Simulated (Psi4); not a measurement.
# CH5BO (SMILES [H]B([H])OC): r2SCAN/aug-cc-pVDZ

What is the vertical singlet–triplet gap of CH5BO at r2SCAN/aug-cc-pVDZ? 

The calculation is run with Psi4 1.11.

## Step 1: The structure to begin with

CH5BO: 8 atoms, total charge 0, spin state singlet. SMILES: `[H]B([H])OC`. The coordinates come from a GFN2-xTB relaxation.

Bond lengths: B1–O4 1.321 Å, O4–C5 1.404 Å, B1–H2 1.183 Å, B1–H3 1.172 Å, C5–H6 1.092 Å, C5–H7 1.093 Å, C5–H8 1.094 Å. Angles: B1–O4–C5 124.9°, H2–B1–O4 122.5°, H3–B1–O4 115.3°, O4–C5–H6 108.6°, O4–C5–H7 108.8°, O4–C5–H8 111.9°, H2–B1–H3 122.2°, H6–C5–H7 108.8°, H6–C5–H8 109.5°, H7–C5–H8 109.3°.

## Step 2: Energy and gradient at r2SCAN/aug-cc-pVDZ

File calc.dat:

```
memory 1600 mb

molecule {
  0 1
  B      0.435610     1.006270     0.790700
  H      1.569280     0.771350     0.549830
  H      0.117450     1.877720     1.507100
  O     -0.559180     0.310420     0.270760
  C     -0.408730    -0.775400    -0.606980
  H     -1.004290    -0.584470    -1.502650
  H     -0.786680    -1.677140    -0.118600
  H      0.636530    -0.928750    -0.890170
  units angstrom
  symmetry c1
}

set {
  basis aug-cc-pVDZ
  puream true
  e_convergence 1e-09
  d_convergence 1e-08
  scf_type pk
  dft_radial_points 99
  dft_spherical_points 590
}

e_tot, wfn = gradient('r2scan', return_wfn=True)
oeprop(wfn, 'MAYER_INDICES', 'DIPOLE', 'LOWDIN_CHARGES')
print_variables()
```

Command:

```
$ psi4 -n 1 calc.dat calc.out
```

calc.out, shortened:

```text
[...]
  Running in c1 symmetry.
[...]
  Nuclear repulsion =   70.900486154838845
[...]
  Multiplicity = 1
[...]
  Nalpha       = 12
  Nbeta        = 12
[...]
    Number of basis functions: 114
[...]
   @RKS iter   1:  -140.85853790065840   -4.13606e-01   6.39578e-03 ADIIS/DIIS
[...]
   @RKS iter  11:  -141.12879985467012   -8.95284e-12   4.41050e-09 DIIS
[...]
    Orbital Energies [Eh]
    ---------------------
    Doubly Occupied:
       1A    -19.001883     2A    -10.103554     3A     -6.642162
       4A     -1.022949     5A     -0.680430     6A     -0.513107
       7A     -0.443725     8A     -0.437420     9A     -0.399208
      10A     -0.330070    11A     -0.302054    12A     -0.269040
[...]
  @RKS Final Energy:  -141.12879985467012
   => Energetics <=
    Nuclear Repulsion Energy =             70.9004861548388448
    One-Electron Energy =                -330.7860333445741503
    Two-Electron Energy =                 138.6459216614616423
    DFT Exchange-Correlation Energy =     -19.8891743263964749
    Empirical Dispersion Energy =           0.0000000000000000
    VV10 Nonlocal Energy =                  0.0000000000000000
    Total Energy =                       -141.1287998546701203
[...]
  -Total Gradient:
     Atom            X                  Y                   Z
    ------   -----------------  -----------------  -----------------
       1       -0.010592119206    -0.006742306429    -0.004639890003
       2       -0.011764459338     0.005026321167     0.004663713758
       3        0.003413466821    -0.012232856605    -0.010208320525
       4        0.022895787683     0.002446090037     0.001019955153
       5       -0.002731479539     0.008384854285     0.006395260896
       6        0.002176578265    -0.000493119498     0.003228167400
       7        0.001627528823     0.003328966736    -0.001378327469
       8       -0.005121958835     0.000182197929     0.000846780038
[...]
 Multipole Moments:
 ------------------------------------------------------------------------------------
     Multipole            Electronic (a.u.)      Nuclear  (a.u.)        Total (a.u.)
 ------------------------------------------------------------------------------------
 L = 1.  Multiply by 2.5417464519 to convert [e a0] to [Debye]
 Dipole X            :         -0.7689901            0.8038030            0.0348129
 Dipole Y            :          1.4668463           -1.9912744           -0.5244280
 Dipole Z            :          1.2093140           -1.6281942           -0.4188802
 Magnitude           :                                                    0.6720843
[...]
```

Run time: 47 s. Hardware: 1 thread of Intel Xeon 6975P-C (Granite Rapids), shared host; peak memory 0.69 GiB.

## Step 3: The triplet, same level

File ch5bo.py:

```python
import psi4

psi4.set_memory('1600 MB')
psi4.set_num_threads(1)
psi4.set_output_file('psi4.out', False)

geom = psi4.geometry("""
0 3
B
H 1 1.182545
H 1 1.172126 2 122.1684
O 1 1.320663 3 115.33431 2 -179.82068
C 4 1.404303 1 124.9439 3 -179.82088
H 5 1.092415 4 108.59756 1 -126.18546
H 5 1.09293 6 108.78686 4 118.22131
H 5 1.093746 6 109.46483 7 119.37276
symmetry c1
no_reorient
no_com
""")

psi4.set_options({
    'basis': 'aug-cc-pVDZ',
    'reference': 'uks',
    'puream': True,
    'e_convergence': 1e-09,
    'd_convergence': 1e-08,
    'scf_type': 'pk',
    'dft_radial_points': 99,
    'dft_spherical_points': 590,
    'maxiter': 200,
})

E, wfn = psi4.gradient("r2scan", molecule=geom, return_wfn=True)
print('gradient / Eh bohr^-1')
print(E.np.round(6))
print(f'energy = {wfn.energy():.10f} Eh')
```

Command:

```
$ python ch5bo.py
```

psi4.out, shortened:

```text
[...]
  Running in c1 symmetry.
[...]
  Nuclear repulsion =   70.900504599861975
[...]
  Multiplicity = 3
[...]
  Nalpha       = 13
  Nbeta        = 11
[...]
    Number of basis functions: 114
[...]
   @UKS iter   1:  -140.65536049357465   -2.10428e-01   6.18669e-03 DIIS/ADIIS
[...]
   @UKS iter  15:  -140.92731751555291   -2.04636e-12   4.53495e-09 DIIS
[...]
   @S^2 Observed:                2.006020913E+00
[...]
  @UKS Final Energy:  -140.92731751555291
   => Energetics <=
    Nuclear Repulsion Energy =             70.9005045998619750
    One-Electron Energy =                -330.1307401019266194
    Two-Electron Energy =                 138.1141147310574979
    DFT Exchange-Correlation Energy =     -19.8111967445457537
    Empirical Dispersion Energy =           0.0000000000000000
    VV10 Nonlocal Energy =                  0.0000000000000000
    Total Energy =                       -140.9273175155529145
[...]
 Multipole Moments:
 ------------------------------------------------------------------------------------
     Multipole            Electronic (a.u.)      Nuclear  (a.u.)        Total (a.u.)
 ------------------------------------------------------------------------------------
 L = 1.  Multiply by 2.5417464519 to convert [e a0] to [Debye]
 Dipole X            :          0.0200755           -0.0095641            0.0105114
 Dipole Y            :          1.2439382           -2.2402633           -0.9963251
 Dipole Z            :         -1.4204266            1.4978032            0.0773766
 Magnitude           :                                                    0.9993805
[...]
  -Total Gradient:
     Atom            X                  Y                   Z
    ------   -----------------  -----------------  -----------------
       1        0.000726204851    -0.017738436440     0.013346433207
       2        0.000262834539    -0.009143528009    -0.026284051075
       3       -0.000285474126    -0.037577751706     0.002996205646
       4       -0.001212553576     0.040746343827    -0.005254708984
       5        0.001522566287     0.021549554598     0.017210041598
       6       -0.003836269753     0.003396819034    -0.000211429049
       7        0.004140627167     0.002950662103    -0.000637523522
       8       -0.001311451151    -0.004251491377    -0.001295978391
[...]
```

The script printed:

```text
gradient / Eh bohr^-1
[[ 0.000726 -0.017738  0.013346]
 [ 0.000263 -0.009144 -0.026284]
 [-0.000285 -0.037578  0.002996]
 [-0.001213  0.040746 -0.005255]
 [ 0.001523  0.02155   0.01721 ]
 [-0.003836  0.003397 -0.000211]
 [ 0.004141  0.002951 -0.000638]
 [-0.001311 -0.004251 -0.001296]]
energy = -140.9273175156 Eh
```

It took 86 s on 1 thread of Intel Xeon 6975P-C (Granite Rapids), shared host; peak memory 0.68 GiB.

## Step 4: Results

Level: r2SCAN/aug-cc-pVDZ.

| quantity | value |
| --- | --- |
| singlet: total energy | -141.12880 Eh |
| singlet: dipole moment | 1.71 D |
| singlet: HOMO energy | -7.32 eV |
| singlet: LUMO energy | -0.90 eV |
| singlet: HOMO–LUMO gap | 6.42 eV |
| singlet: largest force on an atom | 1.185 eV/Å |
| triplet: total energy | -140.92732 Eh |
| triplet: dipole moment | 2.54 D |
| triplet: HOMO energy (highest over α and β) | -2.39 eV |
| triplet: ⟨S²⟩ | 2.006 |
| triplet: largest force on an atom | 2.114 eV/Å |
| vertical energy of the triplet above the singlet | 5.483 eV |

What this shows: At this shape the triplet lies 5.48 eV (529 kJ/mol) above the singlet. The largest force (singlet) is 1.19 eV/Å: the shape isn't a stationary point for this species at this level.
